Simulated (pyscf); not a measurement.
Thermochemistry of product channels of O=Ti(OH)–OH + HF on the singlet surface, in kcal/mol, from ωB97M-D3(BJ)/def2-TZVP energies (ideal gas, 1 atm, RRHO with modes under 100 cm⁻¹ raised to 100, one conformer, R ln 2 for chiral ones without a mode under 150 cm⁻¹). Single points on ωB97X-D3(BJ)/def2-SVP structures (PySCF, gas phase).

| products | ΔE | ΔH(298 K) | ΔG(600 K) | ΔG(1200 K) |
|---|---|---|---|---|
| HO–Ti(OH)(OH)–F | -62.0 | -61.3 | -43.6 | (withheld) |
| O=Ti(OH)–F + H₂O | -9.9 | -9.4 | -11.3 | (withheld) |

Q: Some entries are withheld; supply them.

A: 
- HO–Ti(OH)(OH)–F, ΔG(1200 K): -27.5
- O=Ti(OH)–F + H₂O, ΔG(1200 K): -12.3

These are energies of the channels, which say nothing of barriers.
